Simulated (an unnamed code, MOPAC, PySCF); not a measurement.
Dimer: H2S (SMILES S) (first 3 atoms) with H2S (SMILES S); geometry from B3LYP-D3(BJ)/def2-TZVP, rigid monomers moved along the line of their centres of mass till S1···H5 is 3.12 Å.
(charge 0, multiplicity 1):
```json
[
 {"atom": "S", "x (Å)": "-0.5316", "y (Å)": "-0.1702", "z (Å)": "-0.0467"},
 {"atom": "H", "x (Å)": "0.1357", "y (Å)": "0.9816", "z (Å)": "-0.2242"},
 {"atom": "H", "x (Å)": "0.5117", "y (Å)": "-0.9104", "z (Å)": "-0.4554"},
 {"atom": "S", "x (Å)": "1.2418", "y (Å)": "-0.4757", "z (Å)": "4.0310"},
 {"atom": "H", "x (Å)": "0.5880", "y (Å)": "-0.3840", "z (Å)": "2.8564"},
 {"atom": "H", "x (Å)": "0.1612", "y (Å)": "-0.9535", "z (Å)": "4.6682"}
]
```

Interaction energies are E(AB) − E(A) − E(B) at the monomers' geometry in the complex; basis-set methods are counterpoise corrected. Rows marked so take none.

Cores are frozen in the correlated methods. CBS(a, b) extrapolates the correlation energy as X⁻³ and adds the Hartree–Fock energy of set b. Rows in 3-21G, 6-311+G**, 6-31G* carry no dispersion term and start afresh at each structure (6-31G* with six Cartesian d functions). The state that PM3, PM6 reach isn't checked.

Programs: unnamed code (Gaussian orbitals); MOPAC for PM3, PM6 (differences of heats of formation); PySCF for 3-21G rows, 6-311+G** rows, 6-31G* rows, the dispersion terms. Values without a source in brackets are computed.

Other levels give for the interaction energy: PBE/def2-TZVPPD -1.41; B3LYP/def2-TZVPPD -0.83; B3LYP-D3(BJ)/def2-TZVPPD -1.66; wB97M-V/def2-TZVPPD -1.40; MP2/CBS(aug-cc-pV(T+d)Z, aug-cc-pV(Q+d)Z) + ΔCCSD(T)/aug-cc-pV(T+d)Z -1.51 kcal/mol.

Problem. What do these common cheap choices give for the same quantity: PM3, PM6, HF/3-21G (no counterpoise), HF/6-31G* (no counterpoise), B3LYP/3-21G (no counterpoise), B3LYP/6-31G*, B3LYP/6-31G* (no counterpoise), B3LYP/6-311+G** (no counterpoise)?

Solution. PM3 -1.01; PM6 -0.93; HF/3-21G (no counterpoise) -1.34; HF/6-31G* (no counterpoise) -0.76; B3LYP/3-21G (no counterpoise) -1.93; B3LYP/6-31G* -1.08; B3LYP/6-31G* (no counterpoise) -1.25; B3LYP/6-311+G** (no counterpoise) -1.21 kcal/mol. They span -1.93 to -0.76 kcal/mol.

The unnamed code is a program for electronic structure.
